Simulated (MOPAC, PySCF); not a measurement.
Potential energy curve for SMILES CC. The C1–C5 bond (C1 also carries H, H, H; C5 carries H, H, H) is pulled apart rigidly from the PBE0/def2-TZVP optimised geometry.

- PM7, restricted, heats of formation (MOPAC)
- RMP2/6-31G* = PySCF with restricted MP2 (frozen core)/6-31G*, spherical d
- RCCSD(T) = CCSD(T) on RHF/cc-pVDZ, 2 core orbitals frozen in PySCF
- RMP2 = MP2 on RHF/cc-pVDZ, 2 core orbitals frozen in PySCF

Energies are in eV, each relative to the lowest point of its own curve near equilibrium.

```json
[
 {"R / Å": "1.20", "PM7": "(withheld)", "RMP2/6-31G*": "2.975", "RCCSD(T)": "3.104", "RMP2": "3.046"},
 {"R / Å": "1.30", "PM7": "1.551", "RMP2/6-31G*": "1.171", "RCCSD(T)": "1.250", "RMP2": "1.212"},
 {"R / Å": "1.36", "PM7": "0.693", "RMP2/6-31G*": "0.563", "RCCSD(T)": "0.618", "RMP2": "0.590"},
 {"R / Å": "1.42", "PM7": "0.250", "RMP2/6-31G*": "0.204", "RCCSD(T)": "0.237", "RMP2": "0.220"},
 {"R / Å": "1.46", "PM7": "0.089", "RMP2/6-31G*": "(withheld)", "RCCSD(T)": "0.092", "RMP2": "0.082"},
 {"R / Å": "1.52", "PM7": "0.000", "RMP2/6-31G*": "0.000", "RCCSD(T)": "0.000", "RMP2": "0.000"},
 {"R / Å": "1.57", "PM7": "0.033", "RMP2/6-31G*": "0.028", "RCCSD(T)": "0.013", "RMP2": "0.022"},
 {"R / Å": "1.59", "PM7": "0.067", "RMP2/6-31G*": "0.058", "RCCSD(T)": "0.036", "RMP2": "0.048"},
 {"R / Å": "1.67", "PM7": "0.294", "RMP2/6-31G*": "0.256", "RCCSD(T)": "(withheld)", "RMP2": "0.236"},
 {"R / Å": "1.75", "PM7": "0.622", "RMP2/6-31G*": "0.545", "RCCSD(T)": "0.471", "RMP2": "0.516"},
 {"R / Å": "1.87", "PM7": "1.226", "RMP2/6-31G*": "1.077", "RCCSD(T)": "0.956", "RMP2": "1.031"},
 {"R / Å": "2.05", "PM7": "(withheld)", "RMP2/6-31G*": "1.950", "RCCSD(T)": "1.745", "RMP2": "1.878"},
 {"R / Å": "2.30", "PM7": "3.755", "RMP2/6-31G*": "3.109", "RCCSD(T)": "2.756", "RMP2": "3.004"},
 {"R / Å": "2.52", "PM7": "4.912", "RMP2/6-31G*": "3.980", "RCCSD(T)": "3.466", "RMP2": "3.856"},
 {"R / Å": "2.75", "PM7": "(withheld)", "RMP2/6-31G*": "4.715", "RCCSD(T)": "4.004", "RMP2": "4.579"},
 {"R / Å": "3.04", "PM7": "6.730", "RMP2/6-31G*": "5.387", "RCCSD(T)": "4.405", "RMP2": "5.251"},
 {"R / Å": "3.36", "PM7": "7.361", "RMP2/6-31G*": "5.834", "RCCSD(T)": "4.573", "RMP2": "5.710"},
 {"R / Å": "3.70", "PM7": "7.799", "RMP2/6-31G*": "6.011", "RCCSD(T)": "4.565", "RMP2": "5.913"},
 {"R / Å": "4.10", "PM7": "8.139", "RMP2/6-31G*": "5.884", "RCCSD(T)": "4.462", "RMP2": "5.835"},
 {"R / Å": "4.59", "PM7": "(withheld)", "RMP2/6-31G*": "5.372", "RCCSD(T)": "4.329", "RMP2": "5.392"},
 {"R / Å": "5.35", "PM7": "8.718", "RMP2/6-31G*": "4.232", "RCCSD(T)": "4.194", "RMP2": "4.333"}
]
```

**Question.** What belongs in the gaps?

**Answer.** 
- 1.20, PM7: 4.202
- 1.46, RMP2/6-31G*: 0.073
- 1.67, RCCSD(T): 0.208
- 2.05, PM7: 2.264
- 2.75, PM7: 5.867
- 4.59, PM7: 8.422

The restricted form behind PM7, RMP2/6-31G*, RMP2 keeps the bonding electrons paired and can't separate into open-shell fragments.
